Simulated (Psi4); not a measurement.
**CH2N (SMILES [H]/[C]=N\[H]): a chain of runs**

Aim: a structure relaxation (doublet CH2N, UPBE0/6-31G), then a single-point energy (singlet CH2N+, PBE0/6-31G), then a geometry optimisation (singlet CH2N+, PBE0/6-31G), then the energy (doublet CH2N, UPBE0/6-31G) of CH2N. 

The calculation is run with Psi4 1.11.

### 1 The system as given

The species is CH2N (4 atoms), meant as a doublet with charge 0. As SMILES, `[H]/[C]=N\[H]`. The coordinates come from a GFN2-xTB relaxation. The run starts from this shape.

Bond lengths: C1–N2 1.210 Å, C1–H3 1.081 Å, N2–H4 1.023 Å. Angles: C1–N2–H4 130.6°, N2–C1–H3 137.7°.

### 2 A geometry optimisation at UPBE0/6-31G (density fitting) (run 1)

ch2n.dat reads:

```
memory 1.6 GB

molecule {
  0 2
  C
  N 1 r2
  H 1 r3 2 a3
  H 2 r4 1 a4 3 d4

  r2 = 1.209619
  r3 = 1.080707
  a3 = 137.65616
  r4 = 1.022551
  a4 = 130.64021
  d4 = 0.56616
}

set globals {
  basis 6-31G
  reference uks
}

energy_value, wavefunction = optimize('pbe0', return_wfn=True)
```

On the command line:

```console
$ psi4 ch2n.dat ch2n.out -n 1
```

ch2n.out:

```text
[...]
  Running in c1 symmetry.
[...]
  Nuclear repulsion =   28.430500045825415
[...]
  Multiplicity = 2
[...]
  Nalpha       = 8
  Nbeta        = 7
[...]
    Number of basis functions: 22
[...]
   @DF-UKS iter   1:   -93.69993853148300   -2.91873e-01   2.10967e-02 ADIIS/DIIS
[...]
   @DF-UKS iter   9:   -93.80828438573656   -5.40012e-13   2.41541e-09 DIIS
[...]
   @S^2 Observed:                7.546959090E-01
[...]
    Orbital Energies [Eh]
    ---------------------
    Alpha Occupied:
       1A    -14.419361     2A    -10.294901     3A     -0.962675
       4A     -0.642510     5A     -0.549924     6A     -0.372462
       7A     -0.365910     8A     -0.202796
    Alpha Virtual:
       9A     -0.003065    10A      0.100871    11A      0.151261
      12A      0.335219    13A      0.561502    14A      0.564007
      15A      0.635086    16A      0.683594    17A      0.759062
      18A      0.768819    19A      0.915471    20A      0.964576
      21A      1.080049    22A      1.314454
[...]
  @DF-UKS Final Energy:   -93.80828438573656
   => Energetics <=
    Nuclear Repulsion Energy =             28.0309709546734389
    One-Electron Energy =                -181.4153989101901914
    Two-Electron Energy =                  69.3409866504424741
    DFT Exchange-Correlation Energy =      -9.7648430806622919
    Empirical Dispersion Energy =           0.0000000000000000
    VV10 Nonlocal Energy =                  0.0000000000000000
    Total Energy =                        -93.8082843857365560
[...]
 Multipole Moments:
 ------------------------------------------------------------------------------------
     Multipole            Electronic (a.u.)      Nuclear  (a.u.)        Total (a.u.)
 ------------------------------------------------------------------------------------
 L = 1.  Multiply by 2.5417464519 to convert [e a0] to [Debye]
 Dipole X            :         -0.0000046            0.0000456            0.0000409
 Dipole Y            :         -0.3781276            1.3689025            0.9907749
 Dipole Z            :          0.1215505           -0.2084005           -0.0868500
 Magnitude           :                                                    0.9945742
[...]
  -Total Gradient:
     Atom            X                  Y                   Z
    ------   -----------------  -----------------  -----------------
       1        0.000002626440    -0.000074830750     0.000082946034
       2       -0.000002576241     0.000081036336    -0.000062863450
       3       -0.000001230794     0.000039632290    -0.000001914140
       4        0.000001179515    -0.000045425918    -0.000020205279
[...]
    Final optimized geometry and variables:
    Molecular point group: c1
    Full point group: C1
    Geometry (in Angstrom), charge = 0, multiplicity = 2:
    C
    N             1          r2
    H             1          r3      2          a3
    H             2          r4      1          a4      3          d4
    a3        =  135.4333741779
    a4        =  128.5796072517
    d4        =   -0.0037387438
    r2        =    1.2310217276
    r3        =    1.0986658615
    r4        =    1.0262138085
[...]
```

Standard output:

```text
Optimizer: Optimization complete!
```

Run time: 7.5 s. Hardware: 1 thread of AMD EPYC 9R45 (Zen 5), shared host; peak memory 0.28 GiB.

The path in brief:

| step | energy from the first frame kept (eV) | largest force (eV/Å) |
| --- | --- | --- |
| 0 | 0.0000 | 1.8360 |
| 1 | -0.0269 | 0.1398 |
| 2 | -0.0282 | 0.0457 |
| 3 | -0.0283 | 0.0228 |
| 4 | -0.0283 | 0.0057 |

After the run. Bond lengths: C1–N2 1.231 Å, C1–H3 1.099 Å, N2–H4 1.026 Å. Angles: C1–N2–H4 128.6°, N2–C1–H3 135.4°.

### 3 The singlet cation: a single-point energy at PBE0/6-31G (density fitting) (run 2)

calc.inp reads:

```
memory 1.6 GB

molecule mol {
  1 1
  C      0.73400931    -0.45121369     0.99083065
  N      0.46874657     1.16332107    -0.66281955
  H     -0.33356501    -2.11912565     1.61442137
  H     -0.95545876     1.33524457    -1.96774347
  units au
}

set globals {
  basis 6-31G
}

E = energy("pbe0")
```

On the command line:

```console
$ psi4 -i calc.inp -o calc.out -n 1
```

calc.out:

```text
[...]
  Running in c1 symmetry.
[...]
  Nuclear repulsion =   28.030965767872633
[...]
  Multiplicity = 1
[...]
  Nalpha       = 7
  Nbeta        = 7
[...]
    Number of basis functions: 22
[...]
   @DF-RKS iter   1:   -93.42157762901985   -4.82824e-02   1.78332e-02 ADIIS/DIIS
[...]
   @DF-RKS iter   7:   -93.48914315563383   -5.48447e-09   3.39808e-07 DIIS
[...]
    Orbital Energies [Eh]
    ---------------------
    Doubly Occupied:
       1A    -14.797250     2A    -10.690515     3A     -1.313172
       4A     -0.970303     5A     -0.885846     6A     -0.705077
       7A     -0.696668
[...]
  @DF-RKS Final Energy:   -93.48914315563383
   => Energetics <=
    Nuclear Repulsion Energy =             28.0309657678726332
    One-Electron Energy =                -176.1537109229470843
    Two-Electron Energy =                  64.0955060181479865
    DFT Exchange-Correlation Energy =      -9.4619040187073598
    Empirical Dispersion Energy =           0.0000000000000000
    VV10 Nonlocal Energy =                  0.0000000000000000
    Total Energy =                        -93.4891431556338262
[...]
 Multipole Moments:
 ------------------------------------------------------------------------------------
     Multipole            Electronic (a.u.)      Nuclear  (a.u.)        Total (a.u.)
 ------------------------------------------------------------------------------------
 L = 1.  Multiply by 2.5417464519 to convert [e a0] to [Debye]
 Dipole X            :          0.3611959           -1.1377543           -0.7765584
 Dipole Y            :          0.0236942           -0.7472471           -0.7235530
 Dipole Z            :          0.2709275           -0.2538953            0.0170321
 Magnitude           :                                                    1.0615375
[...]
```

Run time: 1.5 s. Hardware: 1 thread of AMD EPYC 9R45 (Zen 5), shared host; peak memory 0.25 GiB.

### 4 The singlet cation: a geometry optimisation at PBE0/6-31G (density fitting) (run 3)

calc.py reads:

```python
import psi4

psi4.set_memory('1600 MB')
psi4.set_num_threads(1)
psi4.core.set_output_file('psi4.out', False)

mol = psi4.geometry("""
1 1
C
N 1 1.231022
H 1 1.098666 2 135.43334
H 2 1.026214 1 128.57961 3 -0.00387
symmetry c1
""")

psi4.set_options(dict(basis='6-31G'))

energy_value, wavefunction = psi4.optimize('pbe0', return_wfn=True)
print(f'total energy {energy_value:.8f} hartree = {energy_value * 27.211386:.5f} eV')
print(mol.to_string(dtype='xyz', units='Angstrom'))
```

On the command line:

```console
$ python calc.py
```

psi4.out:

```text
[...]
  Running in c1 symmetry.
[...]
  Nuclear repulsion =   28.030965483035267
[...]
  Multiplicity = 1
[...]
  Nalpha       = 7
  Nbeta        = 7
[...]
    Number of basis functions: 22
[...]
   @DF-RKS iter   1:   -93.42157751517973   -4.82823e-02   1.78332e-02 DIIS/ADIIS
[...]
   @DF-RKS iter   5:   -93.56303190320367   -3.01270e-12   5.39916e-09 DIIS
[...]
    Orbital Energies [Eh]
    ---------------------
    Doubly Occupied:
       1A    -14.787572     2A    -10.661546     3A     -1.328115
       4A     -0.994187     5A     -0.891227     6A     -0.724646
       7A     -0.724646
[...]
  @DF-RKS Final Energy:   -93.56303190320367
   => Energetics <=
    Nuclear Repulsion Energy =             29.3193574762051909
    One-Electron Energy =                -178.7237063918481965
    Two-Electron Energy =                  65.3737579215925706
    DFT Exchange-Correlation Energy =      -9.5324409091532392
    Empirical Dispersion Energy =           0.0000000000000000
    VV10 Nonlocal Energy =                  0.0000000000000000
    Total Energy =                        -93.5630319032036653
[...]
 Multipole Moments:
 ------------------------------------------------------------------------------------
     Multipole            Electronic (a.u.)      Nuclear  (a.u.)        Total (a.u.)
 ------------------------------------------------------------------------------------
 L = 1.  Multiply by 2.5417464519 to convert [e a0] to [Debye]
 Dipole X            :          0.0000001           -0.0000016           -0.0000015
 Dipole Y            :         -0.0000267            0.0000493            0.0000226
 Dipole Z            :         -0.0194706           -0.1376465           -0.1571170
 Magnitude           :                                                    0.1571170
[...]
  -Total Gradient:
     Atom            X                  Y                   Z
    ------   -----------------  -----------------  -----------------
       1       -0.000000022270    -0.000004973440    -0.000021236498
       2        0.000000101782     0.000002020703    -0.000012074312
       3       -0.000000017162     0.000002682714     0.000023302289
       4       -0.000000062313     0.000000272553     0.000012229434
[...]
    Final optimized geometry and variables:
    Molecular point group: c1
    Full point group: C1
    Geometry (in Angstrom), charge = 1, multiplicity = 1:
    C
    N             1    1.144452
    H             1    1.080413      2  179.996475
    H             2    1.012146      1  179.999432      3  169.124781
[...]
```

On the terminal:

```text
Some dependencies such as QCElemental have not yet finished migration to pydantic v2. If issues are encountered please downgrade pydantic or upgrade QCElemental as appropriate

	The following linear bends have been detected:
 L(2,1,3), missing.
	 l(2,1,3), missing.

AlgError: Exception created. Mesg: New linear angles
AlgError: Linear bends detected.
 L(2,1,3)
 l(2,1,3)
 Caught AlgError exception

 Erasing history.

	The following linear bends have been detected:
 L(1,2,4), missing.
	 l(1,2,4), missing.
	 L(2,1,3), already present.
	 l(2,1,3), already present.
	 L(2,1,3), already present.
	 l(2,1,3), already present.

AlgError: Exception created. Mesg: New linear angles
AlgError: Linear bends detected.
 L(1,2,4)
 l(1,2,4)
 Caught AlgError exception

 Erasing history.

Optimizer: Optimization complete!
total energy -93.56303190 hartree = -2545.97978 eV
4
1 1 CH2N
C                     0.000000068132    -0.000002036603    -0.610679296553
N                     0.000000068132    -0.000002036603     0.533772903024
H                     0.000000068132     0.000064442564    -1.691092529855
H                    -0.000001826027    -0.000011895798     1.545918616439
```

Run time: 7.5 s. Hardware: 1 thread of AMD EPYC 9R45 (Zen 5), shared host; peak memory 0.28 GiB.

Steps, from the record of the run:

```csv
step,energy from the first frame kept (eV),largest force (eV/Å)
0,0.0000,8.3323
1,-1.3149,1.6177
2,-1.9493,1.4721
3,-2.0032,0.3368
4,-2.0084,0.4374
5,-2.0105,0.0573
6,-2.0106,0.0310
7,-2.0106,0.0012
```

After the run. Bond lengths: C1–N2 1.144 Å, C1–H3 1.080 Å, N2–H4 1.012 Å. Angles: C1–N2–H4 180.0°, N2–C1–H3 180.0°.

### 5 A single-point energy at UPBE0/6-31G (density fitting) (run 4)

calc.py reads:

```python
import psi4

psi4.set_memory(1600000000)
psi4.set_num_threads(1)
psi4.set_output_file('psi4.out', False)

mol = psi4.geometry("""
0 2
C      0.63386139    -0.44097326     0.90072284
N      0.38725213     1.06002108    -0.63663550
H      0.86656415    -1.85803353     2.35202116
H      0.16916639     2.38750266    -1.99625943
units bohr
""")

psi4.set_options(dict(basis='6-31G', reference='uks'))

E, wfn = psi4.energy("pbe0", return_wfn=True)
print(f'total energy {E:.8f} hartree = {E * 27.211386:.5f} eV')
```

On the command line:

```console
$ python calc.py
```

psi4.out:

```text
[...]
  Running in c1 symmetry.
[...]
  Nuclear repulsion =   29.319366058509164
[...]
  Multiplicity = 2
[...]
  Nalpha       = 8
  Nbeta        = 7
[...]
    Number of basis functions: 22
[...]
   @DF-UKS iter   1:   -93.62332336913838   -1.38433e-01   2.26596e-02 ADIIS/DIIS
[...]
   @DF-UKS iter   9:   -93.74784919812734   -1.43169e-08   3.27917e-07 DIIS
[...]
   @S^2 Observed:                7.528493855E-01
[...]
    Orbital Energies [Eh]
    ---------------------
    Alpha Occupied:
       1A    -14.393005     2A    -10.251882     3A     -0.956295
       4A     -0.654420     5A     -0.547107     6A     -0.391183
       7A     -0.371313     8A     -0.069083
    Alpha Virtual:
       9A      0.035124    10A      0.090168    11A      0.144517
      12A      0.324288    13A      0.563169    14A      0.574093
      15A      0.576113    16A      0.767130    17A      0.779124
      18A      0.844735    19A      0.907851    20A      1.158976
      21A      1.319779    22A      1.721318
[...]
  @DF-UKS Final Energy:   -93.74784919812734
   => Energetics <=
    Nuclear Repulsion Energy =             29.3193660585091642
    One-Electron Energy =                -184.0635553241044704
    Two-Electron Energy =                  70.8145274222598715
    DFT Exchange-Correlation Energy =      -9.8181873547919025
    Empirical Dispersion Energy =           0.0000000000000000
    VV10 Nonlocal Energy =                  0.0000000000000000
    Total Energy =                        -93.7478491981273407
[...]
 Multipole Moments:
 ------------------------------------------------------------------------------------
     Multipole            Electronic (a.u.)      Nuclear  (a.u.)        Total (a.u.)
 ------------------------------------------------------------------------------------
 L = 1.  Multiply by 2.5417464519 to convert [e a0] to [Debye]
 Dipole X            :         -0.0000119           -0.0000457           -0.0000575
 Dipole Y            :         -0.0000055           -0.0000188           -0.0000243
 Dipole Z            :         -0.3570038            0.1376453           -0.2193584
 Magnitude           :                                                    0.2193585
[...]
```

Standard output:

```text
total energy -93.74784920 hartree = -2551.00891 eV
```

Wall time 1.8 s (1 thread of AMD EPYC 9R45 (Zen 5), shared host); peak memory 0.25 GiB.

### 6 Outcome

```
                                                               quantity         value
                            run 1, UPBE0/6-31G: total energy at the end  -93.80828 Eh
                                      run 1, UPBE0/6-31G: dipole moment        2.53 D
                 run 1, UPBE0/6-31G: HOMO energy (highest over α and β)      -5.52 eV
                  run 1, UPBE0/6-31G: LUMO energy (lowest over α and β)      -1.18 eV
                                               run 1, UPBE0/6-31G: ⟨S²⟩         0.755
                                    singlet cation, run 2: total energy  -93.48914 Eh
                                     singlet cation, run 2: HOMO energy     -18.96 eV
                                     singlet cation, run 2: LUMO energy     -11.79 eV
                                   singlet cation, run 2: HOMO–LUMO gap       7.17 eV
                         singlet cation, run 3: total energy at the end  -93.56303 Eh
                                     singlet cation, run 3: HOMO energy     -19.72 eV
                                     singlet cation, run 3: LUMO energy      -8.17 eV
                                   singlet cation, run 3: HOMO–LUMO gap      11.55 eV
                                       run 4, UPBE0/6-31G: total energy  -93.74785 Eh
                                      run 4, UPBE0/6-31G: dipole moment        0.56 D
                 run 4, UPBE0/6-31G: HOMO energy (highest over α and β)      -1.88 eV
                  run 4, UPBE0/6-31G: LUMO energy (lowest over α and β)       0.96 eV
                                               run 4, UPBE0/6-31G: ⟨S²⟩         0.753
adiabatic ionisation energy (to the singlet cation, no zero-point term)      6.674 eV
```

What this shows: The adiabatic ionisation energy (to the singlet cation, no zero-point term) is 6.67 eV (644 kJ/mol). The optimisation (run 1, UPBE0/6-31G) took 5 steps and changed the energy by -0.028 eV. The optimisation (singlet cation, run 3) took 8 steps and changed the energy by -2.011 eV.
